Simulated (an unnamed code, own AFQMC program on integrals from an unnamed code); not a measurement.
## Breaking Al2–S4 in CH4AlFS, singlet

```yaml
atoms:
  - { symbol: C, position_ang: [-0.1457, 1.3582, -0.1836] }
  - { symbol: Al, position_ang: [0.3244, -0.4962, 0.1050] }
  - { symbol: F, position_ang: [1.9003, -0.9409, 0.4312] }
  - { symbol: S, position_ang: [-1.1144, -2.1322, 0.0294] }
  - { symbol: H, position_ang: [-1.2287, 1.4959, -0.3256] }
  - { symbol: H, position_ang: [0.1704, 1.9792, 0.6703] }
  - { symbol: H, position_ang: [0.3675, 1.7537, -1.0755] }
  - { symbol: H, position_ang: [-0.1816, -3.0748, 0.2931] }
```

Products: CH3AlF (doublet; CH3–Al–F) and HS (doublet), each relaxed with PBE0/def2-SVP like the molecule; electronic energies without zero-point terms. Determinants: RHF, UHF and UHF in that order.

Basis def2-TZVP. Only valence electrons are correlated. Integrals, coupled cluster, full CI and functionals: unnamed code; the random walks run on the same integrals in our own AFQMC program. ph-AFQMC/CISD is guided by a CISD state made of CCSD amplitudes; releasing the constraint for a short imaginary time cuts its bias at the price of noise, slowly where states lie close. Error bars are statistical, one sigma. The errors of all members are added in quadrature.

No full CI on the walks' own integrals is used here. The released AFQMC energy serves as the reference, which it does only where one determinant dominates, the energy is flat over the last release times and near the phaseless one (40 meV or 2 meV an electron, half that with transition metals). On small molecules, where full CI could be run and the noise was under 10 meV, such values lay within 10 meV of it in 19 cases of 20, a flattering rate, since the rule was set on those same cases; what remains of the bias isn't in the error bar. Each member takes its own surest rung, up to full CI.

The best estimate is CCSD(T) at the basis-set limit (CBS: def2-TZVPP and def2-QZVPP, with their diffuse functions for anions and beside diffuse sets, CCSD(T) itself extrapolated) plus the step from CCSD(T) to AFQMC with the constraint released in def2-TZVP. Rows without CBS are in def2-TZVP; B2PLYP and the wave-function rows carry a basis error of their own. Core correlation and relativity beyond core potentials are missing, and ± holds the sampling alone.

Cautions: CH₄AlFS (singlet): the released value is read at 0.90 1/Eh with a noise of 16 meV, more than in the cases checked (meV from the phaseless value at times in 1/Eh: -2 ± 12 at 0.21, 0 ± 13 at 0.42, -8 ± 15 at 0.63, 12 ± 16 at 0.90); CH₃AlF (doublet): the released value is read at 0.99 1/Eh with a noise of 12 meV, more than in the cases checked, later times being too noisy (meV from the phaseless value at times in 1/Eh: 0 ± 7 at 0.24, 1 ± 7 at 0.51, -4 ± 12 at 0.99, -18 ± 15 at 1.50).

Best estimate: 4.326 ± 0.020 eV.

| level | bond energy (eV) | error against the best estimate (eV) |
| --- | --- | --- |
| HF | 3.162 | -1.164 ± 0.020 |
| MP2 | 4.310 | -0.017 ± 0.020 |
| CCSD | 4.092 | -0.234 ± 0.020 |
| CCSD(T) | 4.178 | -0.148 ± 0.020 |
| ph-AFQMC/CISD | 4.192 ± 0.013 | -0.134 ± 0.024 |
| released AFQMC | 4.167 ± 0.020 | -0.159 |
| HF/CBS | 3.140 | -1.186 ± 0.020 |
| MP2/CBS | 4.465 | 0.138 ± 0.020 |
| CCSD(T)/CBS | 4.336 | 0.010 ± 0.020 |
| PBE | 4.109 | -0.217 ± 0.020 |
| r2SCAN | 4.150 | -0.176 ± 0.020 |
| PBE0 | 4.126 | -0.201 ± 0.020 |
| B3LYP | 3.991 | -0.335 ± 0.020 |
| wB97M-V | 4.359 | 0.033 ± 0.020 |
| B2PLYP | 4.120 | -0.206 ± 0.020 |

Correlation beyond CCSD(T) changes it by less than twice the noise. Going to the basis-set limit adds 0.158 eV at CCSD(T). The perturbative (T) step is worth +0.086 eV. The functionals spread over 0.368 eV; wB97M-V comes nearest and B3LYP is 0.335 eV too low.

Best estimates are given only where the step beyond CCSD(T) is under 0.3 eV and no member's determinant is very poor (T1 over 0.05, or 0.07 for open shells, ⟨S²⟩ too high by 0.3, two states mixed), so the hardest cases are missing from such tables.

The functionals ran in a triple-zeta set and keep a basis error of their own, a few kJ/mol for each bond in atomization energies and more for double hybrids, so close places among them and the extrapolated levels can swap.

Each member of a difference takes its own highest rung, so a best estimate needn't equal the limit plus the step of one row. Released energies are given only where the last usable release times agree within the noise; a slower fall can still hide under it.

Cost: timed runs behind this (inputs of 6 to 8 atoms), wall time on AMD EPYC 7R13 (Zen 3): PBE/def2-TZVP in the unnamed code (2 runs), 2 to 4.1 s each on one thread; PBE0/def2-TZVP in the unnamed code (2 runs), 2.2 to 5.5 s each on one thread; B3LYP/def2-TZVP in the unnamed code (2 runs), 2.4 to 6 s each on one thread; B2PLYP/def2-TZVP in the unnamed code (2 runs), 3.6 to 7.5 s each on one thread; wB97M-V/def2-TZVP in the unnamed code (2 runs), 8.5 to 18 s each on one thread. The times give a sense of scale, and aren't a controlled comparison. The hosts were shared, and the unnamed code was a development build.
